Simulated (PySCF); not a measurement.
## Exact simulation of a proton spin system

Molecule: 2-methyl-3-butenenitrile (SMILES C=C[C@@H](C)C#N).

Geometry (Å), atoms numbered from 1 in this order:
```xyz
13

C     1.9709   -0.7238    0.0323
C     0.9059   -0.0776    0.4645
C    -0.2798    0.2632   -0.3989
C    -1.5529   -0.4181    0.1232
C    -0.4593    1.6988   -0.3894
N    -0.5996    2.8327   -0.3590
H     2.0675   -1.0482   -0.9914
H     2.7936   -0.9582    0.6854
H     0.8271    0.2430    1.4946
H    -0.0906   -0.0480   -1.4333
H    -1.7617   -0.1044    1.1439
H    -2.4063   -0.1615   -0.5005
H    -1.4193   -1.4973    0.1109
```

[PySCF 2.14.0 with density-fitted response routines: shieldings: GIAO PBE0/pcSseg-1; GFN2-xTB structure; J couplings at B3LYP/pcJ-1 (spin–dipole term only in couplings to heteroatoms); in vacuum; one computed conformer; equivalent nuclei averaged; non-relativistic]

Referencing at the same level of theory: 1H (σref 31.72) vs TMS.

Shifts (ppm): H7 5.51, H8 5.48, H9 6.03, H10 2.90, H11/H12/H13 1.41.
Couplings (Hz): H7–H8: -0.6; H7–H9: 17.5; H7–H10: -0.5; H7–H11, H7–H12, H7–H13: -0.1; H8–H9: 11.3; H8–H10: -0.3; H9–H10: 10.7; H9–H11, H9–H12, H9–H13: -0.2; H10–H11, H10–H12, H10–H13: 7.6; H11–H12, H11–H13, H12–H13: -13.7.

The 7-spin Hamiltonian (Zeeman plus full scalar coupling among like nuclei) was diagonalised exactly; lines are Lorentzian, 1.0 Hz wide, and the maxima above 3 % are listed with the tallest set to 100.

(1) Give the 1H peak list of this spin system at 80 MHz.

(2) And at 500 MHz?

(3) Among coupled protons with different shifts, which pair is furthest from first order, and how does the field change that?

Answers

(1) 
| Hz | ppm | height |
| --- | --- | --- |
| 504.2 | 6.302 | 4 |
| 494.0 | 6.175 | 9 |
| 486.0 | 6.075 | 8 |
| 484.4 | 6.055 | 5 |
| 475.8 | 5.947 | 19 |
| 466.0 | 5.825 | 16 |
| 447.7 | 5.596 | 47 |
| 443.1 | 5.538 | 42 |
| 433.1 | 5.413 | 20 |
| 429.5 | 5.368 | 19 |
| 248.7 | 3.108 | 4 |
| 240.9 | 3.011 | 10 |
| 238.6 | 2.982 | 3 |
| 233.3 | 2.916 | 12 |
| 231.0 | 2.888 | 9 |
| 225.9 | 2.824 | 6 |
| 223.4 | 2.792 | 9 |
| 215.8 | 2.697 | 4 |
| 116.5 | 1.456 | 100 |
| 108.9 | 1.361 | 85 |

(2) 
```json
{"Hz": "3035.2", "ppm": "6.070", "height": "7"}
{"Hz": "3024.2", "ppm": "6.048", "height": "12"}
{"Hz": "3017.7", "ppm": "6.035", "height": "8"}
{"Hz": "3013.2", "ppm": "6.026", "height": "8"}
{"Hz": "3006.7", "ppm": "6.013", "height": "13"}
{"Hz": "2995.7", "ppm": "5.991", "height": "9"}
{"Hz": "2763.5", "ppm": "5.527", "height": "26"}
{"Hz": "2745.8", "ppm": "5.492", "height": "47"}
{"Hz": "2734.2", "ppm": "5.468", "height": "25"}
{"Hz": "1466.8", "ppm": "2.934", "height": "3"}
{"Hz": "1459.2", "ppm": "2.918", "height": "10"}
{"Hz": "1456.1", "ppm": "2.912", "height": "4"}
{"Hz": "1451.6", "ppm": "2.903", "height": "11"}
{"Hz": "1448.5", "ppm": "2.897", "height": "10"}
{"Hz": "1444.0", "ppm": "2.888", "height": "4"}
{"Hz": "1440.9", "ppm": "2.882", "height": "10"}
{"Hz": "1433.3", "ppm": "2.867", "height": "4"}
{"Hz": "708.8", "ppm": "1.418", "height": "100"}
{"Hz": "701.2", "ppm": "1.402", "height": "98"}
```

(3) H7 and H9: Δν/J is about 2.4 at 80 MHz (strongly coupled) and 14.9 at 500 MHz (close to first order). J in Hz doesn't depend on the field, while Δν in Hz grows in proportion to it.

Unscaled 3J(H,H) at this level run about 10 % above measured values. Couplings across =CH–CH2 type bonds come from one rotamer and its mirror image, and can be 1–2 Hz further off. 3J across rotatable bonds or in flexible rings reflects this conformer alone.

Wall time of the runs with 13 atoms in the input: PBE0/pcSseg-1 NMR shielding, 11 s; B3LYP/pcJ-1 indirect spin-spin coupling, 29 s. They ran on one thread (processor not recorded). This isn't a like-for-like benchmark.
